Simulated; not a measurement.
Input file for the program: U-CCSD(T)/cc-pVDZ on H2O (SMILES O), a point of a bond scan (R = 1.155 Å).

Input:
```yaml
crystal:
  periodic: [false, false, false]
  atoms:
    - {symbol: O, position_ang: [-0.00055017, 0.11688585, 0.00000000]}
    - {symbol: H, position_ang: [-0.91525768, -0.58875023, 0.00000000]}
    - {symbol: H, position_ang: [0.76720777, -0.46394262, 0.00000000]}
basis:
  gaussian:
    orbitals: cc-pVDZ
correlation: {method: ccsd_t, electrons: outside_noble_gas}
scf: {omitted_lower_state_checks: [cluster_reference]}
magnetization: {spin_polarized: true, initial_magnetization: 0}
```

Program output:

```
Functional definition: HF
[...]
these checks for a lower state are left out or cut short: cluster_reference
integrals: 0.00 GiB planned
219 factors; integrals over basis functions are off by at most 1.4e-3 eV
mean field: 0.04 GiB planned
mean field evaluation 1: about -2066.1313 eV, gradient 2.1e1 eV
mean field evaluation 2: about -2066.1314 eV, gradient 2.1e1 eV
mean field evaluation 4: about -2067.9249 eV, gradient 1.2e0 eV
mean field evaluation 8: about -2067.9379 eV, gradient 3.9e-5 eV
mean field -2067.93785088 eV, -75.9953143212 hartree, gradient 1.1e-6 eV, S^2 0.000000; 0 other end points of the search recorded, 0 dependent functions left out
1 core orbitals not correlated
reference -2067.93785088 eV, -75.9953143212 hartree; 4, 4 occupied and 19, 19 virtual orbitals, 219 factors
second order -5.67885984 eV of doubles, -0.00000000 eV of singles
coupled cluster: 0.05 GiB planned
cycle   1  -5.79049099 eV  change   -1.1e-1 eV  update   4.0e-2
cycle   2  -5.92749553 eV  change   -1.4e-1 eV  update   1.4e-2
cycle   3  -5.95120461 eV  change   -2.4e-2 eV  update   4.9e-3
cycle   4  -5.95084948 eV  change    3.6e-4 eV  update   1.1e-3
cycle   5  -5.95079584 eV  change    5.4e-5 eV  update   4.8e-4
cycle   6  -5.95074149 eV  change    5.4e-5 eV  update   1.8e-4
cycle   7  -5.95074448 eV  change   -3.0e-6 eV  update   3.9e-5
cycle   8  -5.95073553 eV  change    8.9e-6 eV  update   7.5e-6
perturbative correction -0.09830824 eV, -0.0036127614 hartree
Total energy: -2073.98689465 eV, -76.2176125796 hartree
Checks for a lower state left out: cluster_reference
```

The calculation finished and met its thresholds.

Cost: very roughly 0.4 core-seconds.
